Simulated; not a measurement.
**Question.** Predict a relaxed structure of C₅, charge 0, singlet, at PBE-D4/def2-SVP.

**Answer.** 
```xyz
5

C     0.001    0.000    0.000
C     1.210    0.857   -2.141
C    -1.211   -0.856    2.141
C    -0.603   -0.429    1.066
C     0.604    0.428   -1.067
```
Point group D∞h (tolerance 0.1 Å). This is one stationary point.

The structure comes from a short search, and lower isomers may exist.

Run time: the PBE-D4/def2-SVP relaxation behind this (5 atoms in its input) took 1.3 s of wall time on 4 threads of Arm Neoverse V2. The host was shared with other jobs. The program was a development build.
